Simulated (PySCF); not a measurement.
## Level of theory and bond dissociation enthalpies: pyrimidine

Structure: `c1cncnc1` (C4H4N2). Coordinates in Å; atoms count from 1 in this order:
```
C    -1.1360    0.0732   -0.0038
C    -0.4772   -1.1538   -0.0128
N     0.8500   -1.2449   -0.0138
C     1.5197   -0.0957   -0.0055
N     1.0010    1.1290    0.0036
C    -0.3270    1.2069    0.0045
H    -2.2253    0.1424   -0.0031
H    -1.0384   -2.0959   -0.0196
H     2.6143   -0.1652   -0.0062
H    -0.7645    2.2124    0.0119
```

All levels share the PBE0-D3(BJ)/def2-SVP structures and the GFN2-xTB thermal terms; only the single-point energies (PySCF) change. Values are bond dissociation enthalpies (298 K, kJ/mol).

```
                           level  C2–H  C4–H  C1–H     time
            PBE-D3(BJ)/def2-TZVP   422   434   454  2.1 min
r2SCAN-D3(BJ)/def2-TZVP (grid 3)   422   431   452  4.4 min
           BLYP-D3(BJ)/def2-TZVP   424   437   456  2.1 min
          PBE0-D3(BJ)/def2-SV(P)   426   435   461     25 s
             PBE0-D3(BJ)/cc-pVDZ   430   438   462     30 s
           PBE0-D3(BJ)/def2-TZVP   431   439   464        –
          PBE0-D3(BJ)/def2-TZVPD   431   440   464  2.3 min
            PBE0-D3(BJ)/def2-SVP   432   440   467     27 s
         PBE0-D3(BJ)/aug-pcseg-1   432   441   464     65 s
             PBE0-D3(BJ)/pcseg-2   432   441   465    100 s
           PBE0-D3(BJ)/def2-SVPD   432   441   467     51 s
  TPSS-D3(BJ)/def2-TZVP (grid 3)   433   444   462  4.2 min
         PBE0-D3(BJ)/ma-def2-SVP   433   442   467     40 s
           PBE0-D3(BJ)/6-311+G**   433   442   465     53 s
             PBE0-D3(BJ)/pcseg-1   434   443   467     27 s
               PBE0-D3(BJ)/6-31G   444   456   472     16 s
```

Times are wall times for all single points of a level on 1 thread of Arm Neoverse N1, a shared host; the dash marks the run that also made the structures. BLYP, PBE, TPSS, r2SCAN ran on a slower path of this set-up, which computes the density-fitting integrals anew in every SCF cycle while the other levels store them. So the times needn't show the usual order of cost, and those levels read slower than they are.

The widest spread is that of C4–H: 25 kJ/mol, from 431 to 456.

Note: the order of C2–H and C4–H is undecided: the gaps lie inside the method's error (some 10 kJ/mol, one structure a species).
